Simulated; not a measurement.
Molecule: acetone, C3H6O, charge 0, multiplicity 1. SMILES: CC(C)=O
Geometry from a B3LYP-D3(BJ)/def2-TZVP optimisation:
```xyz
10

O      0.0064     0.0008     1.3943
C      0.0009     0.0001     0.1856
C     -0.0052     1.2854    -0.6124
C     -0.0004    -1.2861    -0.6109
H      0.0027     2.1413     0.0581
H     -0.0022    -2.1412     0.0607
H     -0.8899     1.3263    -1.2530
H      0.8653     1.3241    -1.2721
H      0.8783    -1.3278    -1.2596
H     -0.8769    -1.3256    -1.2626
```

Property: size of the dipole moment, in D. Set-up: 6-311+G** with 5d; 6-31G* and kin with 6d, 5d where marked; no spin-orbit coupling; LANL2DZ all-electron up to Ne; dispersion terms only where a functional's name holds one; non-relativistic. Ab initio and DFT rows: single points at B3LYP-D3(BJ) geometries.

Measured values: NIST CCCBDB, as tabulated in the package chemicals; dipoles are vibrational averages. 

Value to compare with, the measured value: 2.88 D.

```json
[
 {"level": "B3LYP/STO-3G", "program": "unnamed code", "size of the dipole moment (D)": "1.74", "error": "-1.14"},
 {"level": "B3LYP/3-21G", "program": "unnamed code", "size of the dipole moment (D)": "2.64", "error": "-0.24"},
 {"level": "B3LYP/LANL2DZ", "program": "unnamed code", "size of the dipole moment (D)": "3.25", "error": "0.37"},
 {"level": "B3LYP/6-31G", "program": "unnamed code", "size of the dipole moment (D)": "3.04", "error": "0.16"},
 {"level": "B3LYP/6-31G*", "program": "unnamed code", "size of the dipole moment (D)": "2.80", "error": "-0.08"},
 {"level": "B3LYP/6-31+G*", "program": "unnamed code", "size of the dipole moment (D)": "3.15", "error": "0.27"},
 {"level": "B3LYP/6-31G**", "program": "unnamed code", "size of the dipole moment (D)": "2.81", "error": "-0.07"},
 {"level": "B3LYP/def2-SVP", "program": "unnamed code", "size of the dipole moment (D)": "2.80", "error": "-0.08"},
 {"level": "B3LYP/cc-pVDZ", "program": "unnamed code", "size of the dipole moment (D)": "2.71", "error": "-0.17"},
 {"level": "B3LYP/6-311+G**", "program": "unnamed code", "size of the dipole moment (D)": "3.15", "error": "0.27"}
]
```

Among the 10 habitual levels, B3LYP/STO-3G lies farthest from the measured value (-1.14 D); 4 of 10 lie above it, and their mean absolute error is 0.29 D, the median 0.21. One case shows no general order.

The sets are all those run for this method; runs whose electronic state is in doubt are left out.
